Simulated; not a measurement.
The same path of BClH2 + ClH (6 atoms, charge 0, multiplicity 1) was run 3 times with different band settings. Lost on the way: B1–H2, Cl5–H6. Made: B1–Cl5, H2–H6.

The calculation used RKS B3LYP-D4/cc-pVDZ.

Relaxed end points:

```xyz
6
Properties=species:S:1:pos:R:3
B 0.035 0.373 -0.126
H 0.169 0.806 0.984
H 0.945 0.069 -0.844
Cl -1.601 0.297 -0.784
Cl 0.233 -2.372 1.170
H -0.756 -2.073 1.955
```

```xyz
6
Properties=species:S:1:pos:R:3
B 0.024 -0.647 -0.629
H -0.411 0.355 2.398
H 1.029 -0.001 -0.571
Cl -1.487 0.133 -1.062
Cl 0.077 -2.370 -0.294
H -0.206 -0.370 2.512
```

Common settings: spring 5.0 eV/Å²; start path through a guess of the saddle point; force threshold 0.05 eV/Å; iteration limit 60; end points relaxed.

| run | movable images | climbing image | optimiser |
| --- | --- | --- | --- |
| 1 | 9 | yes | quadratic models (default) |
| 2 | 9 | from the first iteration | lbfgs |
| 3 | 1 | no | quadratic models (default) |

(1) What does each run give, and how far can it be trusted?

## Answers

(1) Run 1: converged after 25 iterations, highest image 0.690 eV above the first end. A vibrational analysis at the climbing image gives one clearly imaginary mode, 863i cm⁻¹: a first-order saddle point.
Run 2: converged after 50 iterations, highest image 0.690 eV above the first end. Another band between the same ends (9 images) ends at a top of the same energy, where a vibrational analysis finds 1 clearly imaginary mode.
Run 3: converged after 8 iterations, highest image 0.541 eV above the first end. Neighbouring images differ by up to 1.2 eV, so the band resolves the path poorly. No image climbed, so the highest image needn't sit at the top of the path. So few images can step over the top or miss a turn of the path.
The orbitals stay closed-shell, which can raise the energy where a bond breaks towards radicals; this wasn't checked here.

Wall time of the runs: B3LYP-D4/cc-pVDZ relaxation (2 runs, 6 atoms), 7.7 to 17 s each; B3LYP-D4/cc-pVDZ vibrational analysis, 22 s; B3LYP-D4/cc-pVDZ path search (3 runs, 6 atoms), 9.2 s to 5.9 min each. They ran on one thread of AMD EPYC 9R45 (Zen 5). Launch command: `dft run input.yaml --threads 1 --pin off --max-ram 2048MiB --backend cpu --events-out ev --progress --plain --runs-dir out`. This isn't a like-for-like benchmark. The hosts were shared, so the times are rough. The program was a development build.
